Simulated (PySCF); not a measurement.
Several orderings of computed values.

Each SMILES stands for a single optimised conformer of the isolated species, non-relativistic unless stated. Electronic properties by PySCF.

Dipoles, sizes and rotational constants follow the conformer. The torsions of the flexible species, by atom-mapped SMILES:
- `[F:1][C:2]([F:3])=[C:4]([F:5])[P:6]1[CH:7]=[CH:8]1`: C2–C4–P6–C7 -159°
- `[SiH3:1][O:2][C:3]1=[CH:4][CH:5]=[C:6]([Cl:7])[SiH2:8]1`: Si1–O2–C3–C4 180°
- `[CH3:1][C:2](=[S:3])[c:4]1[cH:5][cH:6][cH:7][o:8]1`: C1–C2–C4–C5 180°
- `[CH3:1][C@@H:2]1[CH2:3][P@H+:4]1[C:5]([CH3:6])([CH3:7])[CH3:8]`: C3–P4–C5–C6 167°
- `[CH2:1]=[CH:2][c:3]1[cH:4][n:5][n:6][s:7]1`: C1–C2–C3–C4 180°
- `[O:1]=[C:2]([O-:3])[C@@H:4]1[CH2:5][C@@H:6]1[F:7]`: O1–C2–C4–C5 2°
- `[CH3:1][C:2](=[O:3])[c:4]1[cH:5][cH:6][s:7][cH:8]1`: C1–C2–C4–C5 0°

Question: Rank by dipole moment, highest first (CAM-B3LYP/def2-SVPD at GFN2-xTB geometries).
A. `Cc1cpcpc1`
B. `CC(=S)c1ccco1`
C. `C(=C(F)F)(F)P1C=C1`
D. `C1=C(O[SiH3])[SiH2]C(Cl)=C1`

Answer: B (3.60 D), C (2.23 D), D (2.04 D), A (1.86 D).

Question: Rank by smallest rotational constant, lowest first (GFN2-xTB).
A. `C=Cc1cnns1`
B. `FC(F)=C(F)P1C=C1`
C. `O=C([O-])[C@@H]1C[C@@H]1F`
D. `O=C=O`
E. `C[C@@H]1C[P@H+]1C(C)(C)C`
F. `[SiH3]OC1=CC=C(Cl)[SiH2]1`
G. `Cc1cpcpc1`

Answer: F (0.487 GHz), B (0.919 GHz), E (0.971 GHz), G (1.075 GHz), A (1.424 GHz), C (1.891 GHz), D (12.079 GHz).

Question: Rank by static isotropic polarisability, lowest first (CAM-B3LYP/def2-SVPD at GFN2-xTB geometries).
A. `[SiH3]OC1=CC=C(Cl)[SiH2]1`
B. `Cc1cpcpc1`
C. `CC(=S)c1ccco1`
D. `CC(=O)c1ccsc1`
E. `C1=CP1C(F)=C(F)F`

Answer: E (71.2 au), D (89.0 au), C (101.7 au), B (106.2 au), A (115.3 au).

Q: Give the two extremes of that set as polarisability volumes in Å³.

A: `FC(F)=C(F)P1C=C1`: 10.55 Å³; `[SiH3]OC1=CC=C(Cl)[SiH2]1`: 17.08 Å³.

Question: Rank by electronic spatial extent ⟨r²⟩ about the centre of nuclear charge, lowest first (CAM-B3LYP/def2-SVPD at GFN2-xTB geometries).
A. `CC(=S)c1ccco1`
B. `CC(=O)C1=CSC=C1`
C. `FC(F)=C(F)P1C=C1`
D. `[SiH3]OC1=CC=C(Cl)[SiH2]1`
E. `CC1=CP=CP=C1`

Answer: E (1053 bohr²), C (1130 bohr²), A (1164 bohr²), B (1190 bohr²), D (2134 bohr²).

Q: Give the two extremes of that set in Å².

A: `Cc1cpcpc1`: 295 Å²; `[SiH3]OC1=CC=C(Cl)[SiH2]1`: 598 Å².

Question: Rank by lowest triplet excitation (Tamm–Dancoff), lowest first (TDA CAM-B3LYP/def2-SVPD at GFN2-xTB geometries).
A. `CC(=S)c1ccco1`
B. `[SiH3]OC1=CC=C(Cl)[SiH2]1`
C. `O=C(c1ccsc1)C`
D. `Cc1cpcpc1`
E. `C(P1C=C1)(=C(F)F)F`

Answer: A (1.90 eV), B (2.19 eV), D (2.93 eV), C (3.48 eV), E (4.11 eV).

Q: Give the two extremes of that set in kJ/mol.

A: `CC(=S)c1ccco1`: 183 kJ/mol; `FC(F)=C(F)P1C=C1`: 397 kJ/mol.

Question: Rank by HOMO–LUMO gap, lowest first (CAM-B3LYP/def2-SVPD at GFN2-xTB geometries).
A. `FC(F)=C(F)P1C=C1`
B. `CC(=O)c1ccsc1`
C. `Cc1ccpcp1`
D. `CC1=CP=CP=C1`
E. `CC(=S)c1ccco1`
F. `[SiH3]OC1=CC=C(Cl)[SiH2]1`

Answer: E (6.14 eV), F (6.76 eV), C (7.22 eV), D (7.39 eV), B (8.06 eV), A (8.81 eV).

Time and hardware: 10 timed runs behind this (inputs of 3 to 24 atoms) needed 2 s to 2.1 min of wall time each (median 38 s), on one thread of various Arm Neoverse and Intel Xeon processors (where recorded). Among them: TDDFT B3LYP/def2-SVPD (11 atoms), 26 s; TDDFT CAM-B3LYP/def2-SVPD (6 runs, 10 to 15 atoms), 36 to 55 s each. This isn't a like-for-like benchmark. Some hosts were shared with other jobs, which can slow a run.
